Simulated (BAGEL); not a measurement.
**PH2F (phosphinous fluoride(8ci,9ci)): RI-MP2/cc-pVTZ (density fitting with qzvpp-jkfit)**

What is the energy change on altering one bond length of PH2F (phosphinous fluoride(8ci,9ci)) at RI-MP2/cc-pVTZ (density fitting with qzvpp-jkfit)? 

The results are computed with BAGEL 1.2.2.

2 further runs of the same task are left out: 2 set aside as unsound or not needed. Runs told in other sessions of the task aren't counted.

## (1) The molecule

PH2F: 4 atoms, total charge 0, spin state singlet. As SMILES, `FP`. The coordinates come from a GFN2-xTB relaxation.

Bond lengths: F1–P2 1.632 Å, P2–H3 1.406 Å, P2–H4 1.406 Å. Angles: F1–P2–H3 93.5°, F1–P2–H4 93.5°, H3–P2–H4 91.6°.

## (2) The energy at RI-MP2/cc-pVTZ (density fitting with qzvpp-jkfit)

Input file calc.json:

```json
{ "bagel": [

{
  "title": "molecule",
  "basis": "cc-pvtz.json",
  "df_basis": "qzvpp-jkfit",
  "angstrom": true,
  "geometry": [
    { "atom": "F", "xyz": [    1.160540,    0.668850,   -0.222660 ] },
    { "atom": "P", "xyz": [   -0.072030,   -0.369080,   -0.479670 ] },
    { "atom": "H", "xyz": [   -1.053910,    0.574260,   -0.129560 ] },
    { "atom": "H", "xyz": [   -0.034600,   -0.874030,    0.831900 ] }
  ]
},
{
  "title": "hf"
},
{
  "title": "mp2",
  "ncore": 6
}

]}
```

The basis set cc-pVTZ is read from a file made from the Basis Set Exchange's data (not shown).

The run is started by

```bash
$ BAGEL_NUM_THREADS=1 BAGEL calc.json > calc.out
```

The log of the run:

```text
* using 1 threads per process

  ===============================================================
  ===============================================================

  *** Geometry ***

  { "atom" : "F", "xyz" : [      2.193103,      1.263943,     -0.420766 ] },
  { "atom" : "P", "xyz" : [     -0.136117,     -0.697460,     -0.906445 ] },
  { "atom" : "H", "xyz" : [     -1.991601,      1.085194,     -0.244833 ] },
  { "atom" : "H", "xyz" : [     -0.065385,     -1.651677,      1.572063 ] },

  Number of auxiliary basis functions:      241

  Since a DF basis is specified, we compute 2- and 3-index integrals:
    o Being stored without compression. Storage requirement is 0.016 GB

  Number of basis functions:       92
  Number of electrons      :       26

    * METHOD: MOLECULE                             0.08

  *** RHF ***

  === Nuclear Repulsion ===
    59.6290175423

      * DIIS with orbital gradients will be used.

  === RHF iteration (cc-pvtz.json) ===
      0       -441.25038019          0.01715769           0.02
      1       -441.33376241          0.01301191           0.02
      2       -441.39998305          0.00150781           0.02
      3       -441.40133729          0.00027990           0.02
      4       -441.40139775          0.00008718           0.02
      5       -441.40140306          0.00002308           0.02
      6       -441.40140358          0.00000847           0.02
      7       -441.40140366          0.00000317           0.02
      8       -441.40140367          0.00000103           0.02
      9       -441.40140367          0.00000024           0.02
     10       -441.40140367          0.00000005           0.02
     11       -441.40140367          0.00000002           0.02
     12       -441.40140367          0.00000000           0.02
    * SCF iteration converged.

    * Permanent dipole moment:
           (    0.592885,     0.327182,    -0.135546) a.u.

    * METHOD: HF                                   0.31

  *** RHF ***

  === Nuclear Repulsion ===
    59.6290175423

      * DIIS with orbital gradients will be used.

  === RHF iteration (cc-pvtz.json) ===
      0       -441.40140367          0.00000000           0.02
    * SCF iteration converged.

    * Permanent dipole moment:
           (    0.592885,     0.327182,    -0.135546) a.u.

  === DF-MP2 calculation ===

    * freezing 6 orbitals
    * 3-index integral transformation done
    * assembly done

      MP2 correlation energy:   -0.4079466385      0.01

      MP2 total energy:       -441.8093503125

    * METHOD: MP2                                  0.05

  ===============================================================
```

Run time: 0.56 s. Hardware: 1 thread of Arm Neoverse V1, shared host.

## (3) The distorted shape at the same level

Input file mp2.json:

```json
{ "bagel" : [

{
  "title" : "molecule",
  "basis" : "cc-pvtz.json",
  "df_basis" : "qzvpp-jkfit",
  "angstrom" : true,
  "geometry" : [
    { "atom" : "F", "xyz" : [       1.149311,       0.820340,      -0.616143 ] },
    { "atom" : "P", "xyz" : [      -0.083259,      -0.217590,      -0.873153 ] },
    { "atom" : "H", "xyz" : [      -1.065139,       0.725750,      -0.523043 ] },
    { "atom" : "H", "xyz" : [      -0.034600,      -0.874030,       0.831900 ] }
  ]
},

{ "title" : "hf" },

{ "title" : "mp2", "ncore" : 6 }

]}
```

The basis set cc-pVTZ is read from a file made from the Basis Set Exchange's data (not shown).

The run is started by

```bash
$ BAGEL_NUM_THREADS=1 BAGEL mp2.json > mp2.out
```

The log of the run:

```text
* using 1 threads per process

  ===============================================================
  ===============================================================

  *** Geometry ***

  { "atom" : "F", "xyz" : [      2.171883,      1.550218,     -1.164342 ] },
  { "atom" : "P", "xyz" : [     -0.157337,     -0.411186,     -1.650020 ] },
  { "atom" : "H", "xyz" : [     -2.012821,      1.371469,     -0.988408 ] },
  { "atom" : "H", "xyz" : [     -0.065385,     -1.651677,      1.572063 ] },

  Number of auxiliary basis functions:      241

  Since a DF basis is specified, we compute 2- and 3-index integrals:
    o Being stored without compression. Storage requirement is 0.016 GB

  Number of basis functions:       92
  Number of electrons      :       26

    * METHOD: MOLECULE                             0.08

  *** RHF ***

  === Nuclear Repulsion ===
    58.0301776212

      * DIIS with orbital gradients will be used.

  === RHF iteration (cc-pvtz.json) ===
      0       -441.20436786          0.01726261           0.02
      1       -441.28700702          0.01343616           0.02
      2       -441.35964482          0.00142120           0.02
      3       -441.36103680          0.00028701           0.02
      4       -441.36110843          0.00009707           0.02
      5       -441.36111655          0.00002640           0.02
      6       -441.36111730          0.00000808           0.02
      7       -441.36111738          0.00000312           0.02
      8       -441.36111739          0.00000106           0.02
      9       -441.36111739          0.00000030           0.02
     10       -441.36111739          0.00000008           0.02
     11       -441.36111739          0.00000003           0.02
     12       -441.36111739          0.00000001           0.02
    * SCF iteration converged.

    * Permanent dipole moment:
           (    0.599975,     0.172927,     0.135598) a.u.

    * METHOD: HF                                   0.32

  *** RHF ***

  === Nuclear Repulsion ===
    58.0301776212

      * DIIS with orbital gradients will be used.

  === RHF iteration (cc-pvtz.json) ===
      0       -441.36111739          0.00000000           0.02
    * SCF iteration converged.

    * Permanent dipole moment:
           (    0.599975,     0.172927,     0.135598) a.u.

  === DF-MP2 calculation ===

    * freezing 6 orbitals
    * 3-index integral transformation done
    * assembly done

      MP2 correlation energy:   -0.4115430324      0.01

      MP2 total energy:       -441.7726604228

    * METHOD: MP2                                  0.05

  ===============================================================
```

Run time: 0.58 s. Hardware: 1 thread of Arm Neoverse V1, shared host.

## (4) What came out

At RI-MP2/cc-pVTZ (density fitting with qzvpp-jkfit), 6 core orbitals frozen:

```
                                                         quantity          value
                                        first shape: total energy  -441.80935 Eh
         first shape: correlation energy (6 core orbitals frozen)     -407.9 mEh
                                    distorted shape: total energy  -441.77266 Eh
     distorted shape: correlation energy (6 core orbitals frozen)     -411.5 mEh
energy change with the P2–H4 bond stretched from 1.406 to 1.828 Å       0.998 eV
```

**Reading.** With the P2–H4 bond stretched from 1.406 to 1.828 Å the energy rises by 1.00 eV (96.3 kJ/mol). The first shape isn't relaxed at this level, so the change isn't measured from a minimum.
